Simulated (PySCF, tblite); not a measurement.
# C₃H₈N+: Lewis adducts

What do calculations give for the Lewis adducts of C₃H₈N+ (`C=[N+](C)C`)?

Programs: tblite 0.8.0 and PySCF 2.14.0, with routines of our own; each step states its level. All values are computed. Atoms count from 0.

1 further run of the same task is left out (for a known fault of the program).

### Step 1. The starting structure

12 atoms, charge 1, multiplicity 1; geometry from: start built from the parent or by distance geometry.

### Step 2. Optimising the geometry with GFN2-xTB

What the job is given:

```
{"job": {"kind": "relax", "xc": "GFN2-xTB", "basis": "xTB"}, "charge": 1, "multiplicity": 1}
C     -0.631900     0.733600     1.044900
N     -0.057600     0.100200     0.107800
C      1.376600    -0.173600     0.195800
C     -0.849800    -0.355800    -0.994800
H     -1.726300     0.901600     0.959700
H     -0.184600     1.140200     1.922200
H      1.482700    -1.220600     0.486300
H      1.923900     0.479000     0.911600
H      1.762000    -0.055500    -0.857800
H     -1.674800     0.325800    -1.227700
H     -0.186600    -0.478900    -1.876700
H     -1.231000    -1.397500    -0.723300
```

Launch:

```bash
$ OMP_NUM_THREADS=1 python redox_run.py task.json out
```

One launch serves the whole session: the jobs run in the order shown.

What it wrote:

```text
step      E/eV     max force
  0    -352.85603    1.687
  1    -352.98534    0.856
  2    -353.02313    0.701
  3    -353.05163    0.522
  4    -353.05998    0.181
  5    -353.06234    0.152
  6    -353.06620    0.196
  7    -353.06893    0.184
  8    -353.07186    0.174
  9    -353.07497    0.127
 10    -353.07793    0.146
 11    -353.07978    0.118
 12    -353.08089    0.097
 13    -353.08200    0.088
 14    -353.08329    0.124
 15    -353.08428    0.085
 16    -353.08483    0.066
 17    -353.08525    0.066
 18    -353.08594    0.111
 19    -353.08725    0.172
 20    -353.08941    0.191
 21    -353.09222    0.158
 22    -353.09544    0.159
 23    -353.09960    0.229
 24    -353.10538    0.375
 25    -353.11249    0.396
 26    -353.11811    0.226
 27    -353.12058    0.135
 28    -353.12019    0.176
 29    -353.12228    0.105
 30    -353.12293    0.066
 31    -353.12391    0.043
 32    -353.12420    0.041
 33    -353.12447    0.046
 34    -353.12473    0.048
 35    -353.12511    0.043
 36    -353.12549    0.038
 37    -353.12577    0.043
 38    -353.12592    0.037
 39    -353.12600    0.021
 40    -353.12607    0.017
 41    -353.12612    0.022
 42    -353.12615    0.021
 43    -353.12618    0.012
 44    -353.12620    0.010
 45    -353.12623    0.014
 46    -353.12626    0.019
 47    -353.12629    0.017
 48    -353.12632    0.020
 49    -353.12636    0.024
 50    -353.12639    0.022
 51    -353.12643    0.020
 52    -353.12648    0.018
 53    -353.12652    0.019
 54    -353.12657    0.020
 55    -353.12660    0.025
 56    -353.12667    0.037
 57    -353.12680    0.050
 58    -353.12703    0.056
 59    -353.12735    0.051
 60    -353.12769    0.055
 61    -353.12794    0.042
 62    -353.12813    0.040
 63    -353.12833    0.030
 64    -353.12841    0.043
 65    -353.12853    0.018
 66    -353.12857    0.019
 67    -353.12858    0.021
 68    -353.12862    0.010
 69    -353.12863    0.011
 70    -353.12864    0.007
```

Along the way: (not every step is listed)

| step | energy from step 0 (eV) | largest force (eV/Å) |
| --- | --- | --- |
| 0 | 0.0000 | 1.6873 |
| 1 | -0.1293 | 0.8558 |
| 2 | -0.1671 | 0.7013 |
| 3 | -0.1956 | 0.5223 |
| 4 | -0.2040 | 0.1810 |
| 5 | -0.2063 | 0.1522 |
| 6 | -0.2102 | 0.1957 |
| 7 | -0.2129 | 0.1844 |
| 8 | -0.2158 | 0.1740 |
| 13 | -0.2260 | 0.0881 |
| 18 | -0.2299 | 0.1105 |
| 23 | -0.2436 | 0.2290 |
| 28 | -0.2642 | 0.1760 |
| 33 | -0.2684 | 0.0465 |
| 38 | -0.2699 | 0.0365 |
| 43 | -0.2702 | 0.0121 |
| 48 | -0.2703 | 0.0197 |
| 53 | -0.2705 | 0.0195 |
| 58 | -0.2710 | 0.0555 |
| 63 | -0.2723 | 0.0301 |
| 65 | -0.2725 | 0.0185 |
| 66 | -0.2725 | 0.0193 |
| 67 | -0.2726 | 0.0214 |
| 68 | -0.2726 | 0.0105 |
| 69 | -0.2726 | 0.0114 |
| 70 | -0.2726 | 0.0073 |

Distances of close pairs at the start and the end, largest changes first:

| bond | before (Å) | after (Å) | change (Å) |
| --- | --- | --- | --- |
| C3–H11 | 1.142 | 1.092 | -0.050 |
| C2–H8 | 1.128 | 1.092 | -0.036 |
| C0–H4 | 1.110 | 1.081 | -0.029 |
| N1–C2 | 1.463 | 1.436 | -0.026 |
| C2–H7 | 1.113 | 1.088 | -0.024 |
| C3–H10 | 1.110 | 1.092 | -0.019 |
| C0–H5 | 1.065 | 1.081 | +0.016 |
| C3–H9 | 1.095 | 1.088 | -0.007 |

The next job starts from the end point, and lists it.

### Step 3. Infrared spectrum with GFN2-xTB

What the job is given:

```
{"job": {"kind": "ir", "xc": "GFN2-xTB", "basis": "xTB"}, "charge": 1, "multiplicity": 1}
C     -0.632443     0.901588     0.986178
N     -0.091951     0.130458     0.140116
C      1.291187    -0.249962     0.212652
C     -0.813962    -0.430417    -0.967662
H     -1.676810     1.171425     0.908542
H     -0.064605     1.312457     1.809767
H      1.375159    -1.336541     0.275969
H      1.783207     0.194826     1.075227
H      1.811792     0.064200    -0.694100
H     -1.850818    -0.100818    -0.976412
H     -0.340254    -0.138103    -1.906680
H     -0.788106    -1.520485    -0.915648
```

What it wrote:

```text
mode    cm-1     km/mol
  1      88.3      0.00
  2     176.5      5.35
  3     427.7      0.00
  4     461.6      9.87
  5     492.1      0.16
  6     657.5      0.01
  7     891.7      9.55
  8     976.2     40.42
  9    1000.5      0.03
 10    1017.7      0.07
 11    1048.2      0.01
 12    1118.8      2.07
 13    1130.1     11.13
 14    1276.5      5.51
 15    1366.4      8.77
 16    1392.2     23.74
 17    1397.8     88.59
 18    1411.2      0.01
 19    1423.3     29.90
 20    1428.8     66.67
 21    1447.9     26.17
 22    1729.7      4.15
 23    3008.1      0.18
 24    3011.6      8.65
 25    3024.6      1.20
 26    3030.8      5.68
 27    3064.3      1.24
 28    3065.6      0.49
 29    3068.8     30.83
 30    3104.5      9.11
ZPE 279.559  H(298)-E 296.202  G(298)-E 209.054 kJ/mol  S 292.29 J/(mol K)
```

The strongest bands and the atoms that carry them (share of the mass-weighted mode):

| cm⁻¹ | km/mol | atoms |
| --- | --- | --- |
| 976 | 40.4 | H4 36 %, H5 36 %, C0 24 % |
| 1130 | 11.1 | H7 19 %, H9 19 %, C2 11 %, C3 11 % |
| 1392 | 23.7 | H11 21 %, H10 21 %, H8 20 %, H6 20 % |
| 1398 | 88.6 | H8 20 %, H6 20 %, H10 19 %, H11 19 % |
| 1423 | 29.9 | H9 17 %, H7 17 %, H8 14 %, H11 14 % |
| 1429 | 66.7 | H9 25 %, H7 25 %, H10 12 %, H6 12 % |
| 1448 | 26.2 | H7 16 %, H9 16 %, H6 14 %, H10 14 % |
| 3069 | 30.8 | H5 46 %, H4 45 % |

### Step 4. Geometry optimisation at PBE0-D3(BJ)/def2-SVP

Settings changed since step 3:

```diff
@@ -1,2 +1,2 @@
-{"job": {"kind": "ir", "xc": "GFN2-xTB", "basis": "xTB"}, "charge": 1, "multiplicity": 1}
+{"job": {"xc": "PBE0", "basis": "def2-SVP", "d3": "d3bj", "grid": 1, "kind": "geom"}, "charge": 1, "multiplicity": 1}
 C     -0.632443     0.901588     0.986178
```

What it wrote:

```text
step   0  E = -173.28269176  max force = 0.015661
step   1  E = -173.28455199  max force = 0.001243
step   2  E = -173.28456619  max force = 0.000184
optimisation converged
```

It took 8.3 s on 1 thread of Intel Xeon Platinum 8488C, shared host.

Step by step:

| step | energy from step 0 (eV) | largest force component (eV/Å) |
| --- | --- | --- |
| 0 | 0.0000 | 0.8053 |
| 1 | -0.0506 | 0.0639 |
| 2 | -0.0510 | 0.0095 |

Distances of close pairs at the start and the end, largest changes first:

| bond | before (Å) | after (Å) | change (Å) |
| --- | --- | --- | --- |
| N1–C2 | 1.436 | 1.463 | +0.027 |
| N1–C3 | 1.436 | 1.463 | +0.027 |
| C0–H5 | 1.081 | 1.095 | +0.013 |
| C0–H4 | 1.081 | 1.095 | +0.013 |
| C0–N1 | 1.266 | 1.276 | +0.010 |
| C3–H9 | 1.088 | 1.096 | +0.008 |
| C2–H7 | 1.088 | 1.096 | +0.008 |
| C3–H11 | 1.092 | 1.099 | +0.008 |

Final coordinates:

```xyz
12

C    -0.63400    0.90658    0.99015
N    -0.09007    0.12879    0.13686
C     1.31888   -0.25616    0.21998
C    -0.83411   -0.43661   -0.98862
H    -1.69176    1.16989    0.89093
H    -0.04066    1.30739    1.81803
H     1.38157   -1.35106    0.29432
H     1.78790    0.20816    1.09468
H     1.82794    0.06820   -0.69873
H    -1.87308   -0.08897   -0.96926
H    -0.34895   -0.12504   -1.92447
H    -0.80103   -1.53309   -0.91813
```

| at the end point | value |
| --- | --- |
| point group (found at 0.08 Å tolerance) | C2v |
| rotational constants (GHz, main isotopes) | 9.788, 8.854, 4.942 |

### Step 5. Geometry optimisation with GFN2-xTB

This step treats C3H9N, `CN(C)C`.

What the job is given:

```
{"job": {"kind": "relax", "xc": "GFN2-xTB", "basis": "xTB"}, "charge": 0, "multiplicity": 1}
C     -0.617800     0.900500     0.984900
N     -0.100800     0.137400     0.113800
C      1.336300    -0.263800     0.223200
C     -0.836600    -0.422000    -1.009200
H     -1.695000     1.166100     0.902300
H     -0.051700     1.305700     1.809200
H      1.382000    -1.345200     0.283300
H      1.799300     0.217200     1.099700
H      1.837000     0.061400    -0.700000
H     -1.882400    -0.091600    -0.964000
H     -0.355900    -0.129000    -1.931300
H     -0.809500    -1.539800    -0.918300
H     -1.062500     0.073300     1.592400
```

What it wrote:

```text
step      E/eV     max force
  0    -376.11193   11.876
  1    -377.14719    6.653
  2    -377.85810    3.720
  3    -378.50643    1.606
  4    -378.62062    1.227
  5    -378.71650    0.500
  6    -378.73181    0.441
  7    -378.74835    0.288
  8    -378.75576    0.233
  9    -378.76347    0.269
 10    -378.77394    0.414
 11    -378.78819    0.435
 12    -378.80103    0.296
 13    -378.81244    0.322
 14    -378.82351    0.316
 15    -378.83143    0.319
 16    -378.83784    0.163
 17    -378.84312    0.168
 18    -378.84700    0.154
 19    -378.84964    0.134
 20    -378.85140    0.109
 21    -378.85292    0.125
 22    -378.85504    0.146
 23    -378.85914    0.248
 24    -378.86639    0.322
 25    -378.87644    0.329
 26    -378.88837    0.313
 27    -378.89807    0.179
 28    -378.90243    0.169
 29    -378.90548    0.166
 30    -378.90742    0.090
 31    -378.90866    0.068
 32    -378.90920    0.052
 33    -378.90939    0.051
 34    -378.90968    0.039
 35    -378.90984    0.025
 36    -378.90993    0.023
 37    -378.90999    0.017
 38    -378.91003    0.017
 39    -378.91007    0.016
 40    -378.91012    0.016
 41    -378.91016    0.016
 42    -378.91019    0.017
 43    -378.91022    0.018
 44    -378.91025    0.012
 45    -378.91026    0.004
```

Along the way: (not every step is listed)

| step | energy from step 0 (eV) | largest force (eV/Å) |
| --- | --- | --- |
| 0 | 0.0000 | 11.8758 |
| 1 | -1.0353 | 6.6530 |
| 2 | -1.7462 | 3.7199 |
| 3 | -2.3945 | 1.6055 |
| 4 | -2.5087 | 1.2269 |
| 5 | -2.6046 | 0.5003 |
| 6 | -2.6199 | 0.4414 |
| 7 | -2.6364 | 0.2880 |
| 8 | -2.6438 | 0.2328 |
| 11 | -2.6763 | 0.4346 |
| 14 | -2.7116 | 0.3159 |
| 17 | -2.7312 | 0.1681 |
| 20 | -2.7395 | 0.1094 |
| 23 | -2.7472 | 0.2479 |
| 26 | -2.7764 | 0.3131 |
| 29 | -2.7936 | 0.1664 |
| 32 | -2.7973 | 0.0517 |
| 35 | -2.7979 | 0.0247 |
| 38 | -2.7981 | 0.0170 |
| 40 | -2.7982 | 0.0157 |
| 41 | -2.7982 | 0.0157 |
| 42 | -2.7983 | 0.0167 |
| 43 | -2.7983 | 0.0177 |
| 44 | -2.7983 | 0.0121 |
| 45 | -2.7983 | 0.0044 |

Close pairs (by a distance rule), those that changed most:

| bond | before (Å) | after (Å) | change (Å) |
| --- | --- | --- | --- |
| C0–N1 | 1.268 | 1.447 | +0.179 |
| N1–C2 | 1.496 | 1.447 | -0.049 |
| C0–H4 | 1.113 | 1.089 | -0.023 |
| C3–H11 | 1.122 | 1.102 | -0.019 |
| C2–H6 | 1.084 | 1.102 | +0.018 |
| C0–H12 | 1.119 | 1.102 | -0.016 |
| C2–H7 | 1.102 | 1.089 | -0.013 |
| C2–H8 | 1.099 | 1.089 | -0.010 |

The end geometry stands in the next job.

### Step 6. Infrared spectrum with GFN2-xTB

What the job is given:

```
{"job": {"kind": "ir", "xc": "GFN2-xTB", "basis": "xTB"}, "charge": 0, "multiplicity": 1}
C     -0.730605     0.620970     1.165312
N     -0.007678     0.434683    -0.074394
C      1.287227    -0.168441     0.157322
C     -0.782949    -0.332999    -1.025204
H     -1.672344     1.126869     0.956933
H     -0.140394     1.247673     1.832452
H      1.215440    -1.176663     0.597240
H      1.860460     0.464724     0.833208
H      1.822243    -0.240295    -0.788573
H     -1.724597     0.180410    -1.215179
H     -0.231258    -0.404208    -1.961574
H     -1.004414    -1.352963    -0.670272
H     -0.948647    -0.329741     1.678854
```

What it wrote:

```text
mode    cm-1     km/mol
  1     218.9      0.00
  2     237.4      0.25
  3     238.2      0.25
  4     372.3     11.39
  5     423.3      0.64
  6     423.4      0.65
  7     871.8     20.77
  8    1025.1      0.00
  9    1060.4      8.52
 10    1060.5      8.57
 11    1080.5      8.91
 12    1080.5      8.97
 13    1190.5     15.65
 14    1276.5      5.09
 15    1276.7      5.09
 16    1412.8      2.83
 17    1412.9      2.87
 18    1429.3      0.01
 19    1486.6      0.25
 20    1487.1      5.08
 21    1487.1      4.92
 22    1495.6      1.65
 23    1495.6      1.65
 24    1505.3     10.62
 25    2832.1     25.89
 26    2832.6     25.86
 27    2847.6    245.64
 28    3007.7      0.10
 29    3014.1      3.31
 30    3014.7      1.20
 31    3015.1     11.06
 32    3017.8    111.67
 33    3018.3    111.06
ZPE 308.924  H(298)-E 326.060  G(298)-E 239.444 kJ/mol  S 290.51 J/(mol K)
```

The strongest bands and the atoms that carry them (share of the mass-weighted mode):

| cm⁻¹ | km/mol | atoms |
| --- | --- | --- |
| 372 | 11.4 | N1 43 % |
| 872 | 20.8 | C3 23 %, C0 23 %, C2 23 %, N1 11 % |
| 1190 | 15.7 | N1 22 %, H11 10 %, H12 10 % |
| 2832 | 25.9 | H11 63 %, H6 23 % |
| 2833 | 25.9 | H12 53 %, H6 39 % |
| 2848 | 245.6 | H12 33 %, H6 32 %, H11 29 % |
| 3018 | 111.7 | H7 30 %, H9 26 %, H5 16 %, H4 16 % |
| 3018 | 111.1 | H8 32 %, H10 27 %, H5 18 %, H4 14 % |

### Step 7. Optimising the geometry at PBE0-D3(BJ)/def2-SVP

This step treats C3H9N, `CN(C)C`.

Settings changed since step 6:

```diff
@@ -1,2 +1,2 @@
-{"job": {"kind": "ir", "xc": "GFN2-xTB", "basis": "xTB"}, "charge": 0, "multiplicity": 1}
+{"job": {"xc": "PBE0", "basis": "def2-SVP", "d3": "d3bj", "grid": 1, "kind": "geom"}, "charge": 0, "multiplicity": 1}
 C     -0.730605     0.620970     1.165312
```

What it wrote:

```text
step   0  E = -174.13582145  max force = 0.012830
step   1  E = -174.13705460  max force = 0.002251
step   2  E = -174.13708314  max force = 0.000170
step   3  E = -174.13708136  max force = 0.000100
optimisation converged
```

Wall time 12 s (1 thread of Intel Xeon Platinum 8488C, shared host).

Relaxation path:

| step | energy from step 0 (eV) | largest force component (eV/Å) |
| --- | --- | --- |
| 0 | 0.0000 | 0.6597 |
| 1 | -0.0336 | 0.1158 |
| 2 | -0.0343 | 0.0087 |
| 3 | -0.0343 | 0.0051 |

Close pairs (by a distance rule), those that changed most:

| bond | before (Å) | after (Å) | change (Å) |
| --- | --- | --- | --- |
| C0–H12 | 1.102 | 1.116 | +0.013 |
| C2–H6 | 1.102 | 1.116 | +0.013 |
| C3–H11 | 1.102 | 1.116 | +0.013 |
| C2–H8 | 1.089 | 1.101 | +0.012 |
| C0–H4 | 1.089 | 1.101 | +0.012 |
| C3–H10 | 1.089 | 1.101 | +0.012 |
| C0–H5 | 1.089 | 1.101 | +0.012 |
| C2–H7 | 1.089 | 1.101 | +0.012 |

The end geometry:

```
C    -0.7253    0.6184    1.1718
N    -0.0134    0.4057   -0.0598
C     1.2894   -0.1675    0.1483
C    -0.7891   -0.3264   -1.0250
H    -1.6783    1.1341    0.9754
H    -0.1332    1.2542    1.8484
H     1.2571   -1.1922    0.5882
H     1.8799    0.4672    0.8274
H     1.8330   -0.2331   -0.8072
H    -1.7418    0.1910   -1.2184
H    -0.2438   -0.3930   -1.9794
H    -1.0305   -1.3666   -0.7020
H    -0.9600   -0.3264    1.7167
```

| at the end point | value |
| --- | --- |
| point group (found at 0.08 Å tolerance) | C3v |
| rotational constants (GHz, main isotopes) | 8.773, 8.770, 4.949 |
| dipole moment (D) | 0.44 |

### Step 8. Single point (C3H8N+): wB97X-D3(BJ)/ma-def2-SVP

Geometry: PBE0-D3(BJ)/def2-SVP.

What the job is given:

```
{"job": {"kind": "sp", "xc": "wB97X", "basis": "ma-def2-SVP", "d3": "d3bj", "grid": 2}, "charge": 1, "multiplicity": 1}
C     -0.633999     0.906578     0.990148
N     -0.090065     0.128794     0.136856
C      1.318875    -0.256165     0.219983
C     -0.834108    -0.436606    -0.988624
H     -1.691761     1.169894     0.890928
H     -0.040665     1.307386     1.818025
H      1.381575    -1.351065     0.294324
H      1.787898     0.208161     1.094685
H      1.827945     0.068199    -0.698733
H     -1.873078    -0.088967    -0.969260
H     -0.348953    -0.125038    -1.924473
H     -0.801030    -1.533086    -0.918130
```

What it wrote:

```text
coarse grid: 9280 points
cycle   1  E = -173.5117355349  dE =  7.355e-01  |g| = 4.078e-01  |ddm| = 3.225e+00
cycle   2  E = -173.5401906059  dE = -2.846e-02  |g| = 3.276e-01  |ddm| = 6.554e-01
cycle   3  E = -173.5623966390  dE = -2.221e-02  |g| = 6.842e-02  |ddm| = 2.565e-01
cycle   4  E = -173.5633028520  dE = -9.062e-04  |g| = 2.631e-02  |ddm| = 8.033e-02
cycle   5  E = -173.5634672087  dE = -1.644e-04  |g| = 2.572e-03  |ddm| = 2.722e-02
cycle   6  E = -173.5634691546  dE = -1.946e-06  |g| = 1.113e-03  |ddm| = 4.036e-03
final grid: 87592 points
cycle   7  E = -173.5786226894  dE = -1.187e-05  |g| = 2.312e-03  |ddm| = 1.423e-02
cycle   8  E = -173.5786235924  dE = -9.030e-07  |g| = 1.551e-03  |ddm| = 4.115e-03
cycle   9  E = -173.5786241539  dE = -5.615e-07  |g| = 1.971e-04  |ddm| = 1.467e-03
cycle  10  E = -173.5786241633  dE = -9.364e-09  |g| = 1.730e-04  |ddm| = 3.399e-04
cycle  11  E = -173.5786241693  dE = -6.019e-09  |g| = 2.572e-05  |ddm| = 1.529e-04
converged SCF energy = -173.5786241693
```

It took 3.3 s on 1 thread of Intel Xeon Platinum 8488C, shared host; peak memory 0.58 GiB.

### Step 9. Single point (C₃H₉N): wB97X-D3(BJ)/ma-def2-SVP

Geometry: PBE0-D3(BJ)/def2-SVP.

What the job is given:

```
{"job": {"kind": "sp", "xc": "wB97X", "basis": "ma-def2-SVP", "d3": "d3bj", "grid": 2}, "charge": 0, "multiplicity": 1}
C     -0.725308     0.618362     1.171769
N     -0.013396     0.405699    -0.059832
C      1.289405    -0.167546     0.148294
C     -0.789103    -0.326415    -1.024987
H     -1.678314     1.134122     0.975416
H     -0.133201     1.254237     1.848366
H      1.257094    -1.192203     0.588222
H      1.879898     0.467202     0.827361
H      1.833037    -0.233070    -0.807175
H     -1.741764     0.191033    -1.218413
H     -0.243785    -0.393005    -1.979425
H     -1.030496    -1.366576    -0.701974
H     -0.959958    -0.326412     1.716680
```

What it wrote:

```text
coarse grid: 9904 points
cycle   1  E = -174.4152849068  dE =  3.343e-01  |g| = 2.056e-01  |ddm| = 3.386e+00
cycle   2  E = -174.4260279782  dE = -1.074e-02  |g| = 9.886e-02  |ddm| = 4.180e-01
cycle   3  E = -174.4277332435  dE = -1.705e-03  |g| = 4.398e-02  |ddm| = 2.596e-01
cycle   4  E = -174.4281564648  dE = -4.232e-04  |g| = 7.724e-03  |ddm| = 4.869e-02
cycle   5  E = -174.4281751248  dE = -1.866e-05  |g| = 1.831e-03  |ddm| = 1.710e-02
cycle   6  E = -174.4281767700  dE = -1.645e-06  |g| = 6.196e-04  |ddm| = 5.912e-03
final grid: 92968 points
cycle   7  E = -174.4431245114  dE = -1.121e-05  |g| = 1.704e-03  |ddm| = 2.013e-02
cycle   8  E = -174.4431250147  dE = -5.033e-07  |g| = 1.064e-03  |ddm| = 5.110e-03
cycle   9  E = -174.4431252874  dE = -2.726e-07  |g| = 8.773e-05  |ddm| = 1.113e-03
cycle  10  E = -174.4431252912  dE = -3.829e-09  |g| = 1.571e-05  |ddm| = 6.589e-04
converged SCF energy = -174.4431252912
```

Wall time 3.5 s (1 thread of Intel Xeon Platinum 8488C, shared host); peak memory 0.63 GiB.

### Step 10. Single point (C₃H₉N): wB97X-D3(BJ)/ma-def2-SVP in dichloromethane

Geometry: PBE0-D3(BJ)/def2-SVP.

Settings changed since step 9:

```diff
@@ -1,2 +1,2 @@
-{"job": {"kind": "sp", "xc": "wB97X", "basis": "ma-def2-SVP", "d3": "d3bj", "grid": 2}, "charge": 0, "multiplicity": 1}
+{"job": {"kind": "sp", "xc": "wB97X", "basis": "ma-def2-SVP", "d3": "d3bj", "grid": 2, "solvent": "dichloromethane"}, "charge": 0, "multiplicity": 1}
 C     -0.725308     0.618362     1.171769
```

What it wrote:

```text
final grid: 92968 points
cycle   1  E = -174.4461537523  dE = -2.499e-04  |g| = 9.142e-03  |ddm| = 2.406e-01
cycle   2  E = -174.4461809477  dE = -2.720e-05  |g| = 6.847e-03  |ddm| = 5.201e-02
cycle   3  E = -174.4461925263  dE = -1.158e-05  |g| = 1.605e-03  |ddm| = 1.530e-02
cycle   4  E = -174.4461946590  dE = -2.133e-06  |g| = 5.987e-04  |ddm| = 1.234e-02
cycle   5  E = -174.4461949321  dE = -2.731e-07  |g| = 1.601e-04  |ddm| = 4.042e-03
cycle   6  E = -174.4461949473  dE = -1.527e-08  |g| = 4.347e-05  |ddm| = 4.665e-04
cycle   7  E = -174.4461949495  dE = -2.127e-09  |g| = 6.073e-06  |ddm| = 3.771e-04
converged SCF energy = -174.4461949495
```

Run time: 4.1 s. Hardware: 1 thread of Intel Xeon Platinum 8488C, shared host; peak memory 0.72 GiB.

### Step 11. Single point (C3H8N+): wB97X-D3(BJ)/ma-def2-SVP in dichloromethane

Geometry: PBE0-D3(BJ)/def2-SVP.

What the job is given:

```
{"job": {"kind": "sp", "xc": "wB97X", "basis": "ma-def2-SVP", "d3": "d3bj", "grid": 2, "solvent": "dichloromethane"}, "charge": 1, "multiplicity": 1}
C     -0.633999     0.906578     0.990148
N     -0.090065     0.128794     0.136856
C      1.318875    -0.256165     0.219983
C     -0.834108    -0.436606    -0.988624
H     -1.691761     1.169894     0.890928
H     -0.040665     1.307386     1.818025
H      1.381575    -1.351065     0.294324
H      1.787898     0.208161     1.094685
H      1.827945     0.068199    -0.698733
H     -1.873078    -0.088967    -0.969260
H     -0.348953    -0.125038    -1.924473
H     -0.801030    -1.533086    -0.918130
```

What it wrote:

```text
final grid: 87592 points
cycle   1  E = -173.6644566998  dE = -3.291e-04  |g| = 8.679e-03  |ddm| = 9.519e-02
cycle   2  E = -173.6644785385  dE = -2.184e-05  |g| = 6.743e-03  |ddm| = 2.294e-02
cycle   3  E = -173.6644880803  dE = -9.542e-06  |g| = 1.620e-03  |ddm| = 6.004e-03
cycle   4  E = -173.6644893387  dE = -1.258e-06  |g| = 7.735e-04  |ddm| = 3.877e-03
cycle   5  E = -173.6644895458  dE = -2.070e-07  |g| = 1.536e-04  |ddm| = 1.262e-03
cycle   6  E = -173.6644895607  dE = -1.494e-08  |g| = 6.676e-05  |ddm| = 3.354e-04
cycle   7  E = -173.6644895624  dE = -1.675e-09  |g| = 1.659e-05  |ddm| = 1.291e-04
converged SCF energy = -173.6644895624
```

Wall time 3.5 s (1 thread of Intel Xeon Platinum 8488C, shared host); peak memory 0.67 GiB.

(Part 1 of 4 ends here.)
